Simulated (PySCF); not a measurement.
**N2H (SMILES [N]=N): UCISD/STO-3G**

Aim: the energy change on altering one bond length of N2H at UCISD/STO-3G, from 2 runs. Input form: a Python script.

The calculation is run with PySCF 2.14.0.

10 further runs of the same task are left out: 10 set aside as unsound or not needed.

## Step 1: The molecule

N2H has 3 atoms, charge 0, and is taken as a doublet. As SMILES, `[N]=N`. The shape is that of a GFN2-xTB optimisation.

Bond lengths: N1–N2 1.164 Å, N2–H3 1.037 Å. Angles: N1–N2–H3 124.8°.

## Step 2: The energy at UCISD/STO-3G

run.py reads:

```python
# dinitrogen monohydride
from pyscf import gto, scf, ci

mol = gto.M(
    atom=[
    ('N', (0.715210, -0.640440, 0.325220)),
    ('N', (-0.243160, -0.185380, -0.152740)),
    ('H', (-0.472040, 0.825820, -0.172480)),
],
    verbose=4,
    basis='sto-3g',
    spin=1,
    max_memory=1860,
)

hf = scf.UHF(mol)
hf.conv_tol = 1e-10
hf.kernel()
if not hf.converged:
    hf = hf.newton().run(hf.mo_coeff, hf.mo_occ)

cisd = ci.CISD(hf, frozen=2)
cisd.kernel()
e_final = cisd.e_tot
print('E = %.10f Eh' % e_final)
```

The run is started by

```console
$ OMP_NUM_THREADS=1 python run.py
```

The log of the run:

```text
PySCF version 2.14.0

[INPUT] num. atoms = 3
[INPUT] num. electrons = 15
[INPUT] charge = 0
[INPUT] spin (= nelec alpha-beta = 2S) = 1
[INPUT] symmetry False subgroup None
[INPUT] Mole.unit = angstrom
[INPUT] Symbol           X                Y                Z      unit          X                Y                Z       unit  Magmom
[INPUT]  1 N      0.715210000000  -0.640440000000   0.325220000000 AA    1.351551021550  -1.210256199216   0.614576730231 Bohr   0.0
[INPUT]  2 N     -0.243160000000  -0.185380000000  -0.152740000000 AA   -0.459505804449  -0.350317428972  -0.288636768266 Bohr   0.0
[INPUT]  3 H     -0.472040000000   0.825820000000  -0.172480000000 AA   -0.892026319840   1.560573628188  -0.325939961965 Bohr   0.0

nuclear repulsion = 27.7543700857254
number of shells = 7
number of NR pGTOs = 33
number of NR cGTOs = 11
basis = sto-3g
ecp = {}

[... 93 lines left out ...]
converged SCF energy = -107.982355178416  <S^2> = 0.90708905  2S+1 = 2.1513615
[... 1 line left out ...]
******** <class 'pyscf.ci.ucisd.UCISD'> ********
CISD nocc = (np.int64(6), np.int64(5)), nmo = (9, 9)
frozen orbitals 2
max_cycle = 50
direct = 0
conv_tol = 1e-09
max_cycle = 50
max_space = 12
lindep = 0
nroots = 1
Init t2, MP2 energy = -0.0951743626396334
UCISD converged
E(UCISD) = -108.1035402763894  E_corr = -0.1211850979731091
E = -108.1035402764 Eh
```

It took 0.78 s on 1 thread of Arm Neoverse V1, shared host; peak memory 0.1 GiB.

## Step 3: The distorted shape, same level

calc.py reads:

```python
from pyscf import gto, scf, ci

mol = gto.Mole()
mol.atom = [
    ('N', (0.898305, -1.449360, 0.341011)),
    ('N', (-0.060065, -0.994300, -0.136949)),
    ('H', (-0.472040, 0.825820, -0.172480)),
]
mol.spin = 1
mol.basis = 'sto-3g'
mol.charge = 0
mol.max_memory = 1860
mol.verbose = 4
mol.build()

calc0 = scf.UHF(mol)
calc0.conv_tol = 1e-10
calc0.kernel()
if not calc0.converged:
    calc0 = calc0.newton().run(calc0.mo_coeff, calc0.mo_occ)

cisd = ci.CISD(calc0, frozen=2)
cisd.kernel()
energy = cisd.e_tot
print('Final energy', energy)
```

The run is started by

```console
$ OMP_NUM_THREADS=1 python calc.py
```

The log of the run:

```text
PySCF version 2.14.0

[INPUT] num. atoms = 3
[INPUT] num. electrons = 15
[INPUT] charge = 0
[INPUT] spin (= nelec alpha-beta = 2S) = 1
[INPUT] symmetry False subgroup None
[INPUT] Mole.unit = angstrom
[INPUT] Symbol           X                Y                Z      unit          X                Y                Z       unit  Magmom
[INPUT]  1 N      0.898305000000  -1.449360000000   0.341011000000 AA    1.697550426327  -2.738893455900   0.644417395464 Bohr   0.0
[INPUT]  2 N     -0.060065000000  -0.994300000000  -0.136949000000 AA   -0.113506399672  -1.878954685655  -0.258796103033 Bohr   0.0
[INPUT]  3 H     -0.472040000000   0.825820000000  -0.172480000000 AA   -0.892026319840   1.560573628188  -0.325939961965 Bohr   0.0

nuclear repulsion = 25.6376515155584
number of shells = 7
number of NR pGTOs = 33
number of NR cGTOs = 11
basis = sto-3g
ecp = {}

[... 97 lines left out ...]
converged SCF energy = -107.951399846217  <S^2> = 0.83173916  2S+1 = 2.0801338
[... 1 line left out ...]
******** <class 'pyscf.ci.ucisd.UCISD'> ********
CISD nocc = (np.int64(6), np.int64(5)), nmo = (9, 9)
frozen orbitals 2
max_cycle = 50
direct = 0
conv_tol = 1e-09
max_cycle = 50
max_space = 12
lindep = 0
nroots = 1
Init t2, MP2 energy = -0.167910063859741
UCISD converged
E(UCISD) = -108.111181811849  E_corr = -0.1597819656316612
Final energy -108.11118181184902
```

Wall time 0.76 s (1 thread of Arm Neoverse V1, shared host); peak memory 0.1 GiB.

## Step 4: Outcome

Level: UCISD/STO-3G, 2 core orbitals frozen.

| quantity | value |
| --- | --- |
| first shape: total energy | -108.10354 Eh |
| first shape: dipole moment (Hartree–Fock density) | 1.92 D |
| first shape: HOMO energy (Hartree–Fock orbitals) (highest over α and β) | -8.19 eV |
| first shape: LUMO energy (Hartree–Fock orbitals) (lowest over α and β) | 7.66 eV |
| first shape: correlation energy (2 core orbitals frozen) | -121.2 mEh |
| first shape: ⟨S²⟩ of the reference determinant | 0.907 |
| distorted shape: total energy | -108.11118 Eh |
| distorted shape: dipole moment (Hartree–Fock density) | 0.04 D |
| distorted shape: HOMO energy (Hartree–Fock orbitals) (highest over α and β) | -10.72 eV |
| distorted shape: LUMO energy (Hartree–Fock orbitals) (lowest over α and β) | 6.00 eV |
| distorted shape: correlation energy (2 core orbitals frozen) | -159.8 mEh |
| distorted shape: ⟨S²⟩ of the reference determinant | 0.832 |
| energy change with the N2–H3 bond stretched from 1.037 to 1.867 Å | -0.208 eV |

**Reading.** With the N2–H3 bond stretched from 1.037 to 1.867 Å the energy falls by 0.21 eV (20.1 kJ/mol). The first shape isn't relaxed at this level, so the change isn't measured from a minimum. The minimal basis adds a large error of its own. ⟨S²⟩ (first shape) is 0.91 where a pure doublet has 0.75: the reference is spin-contaminated.
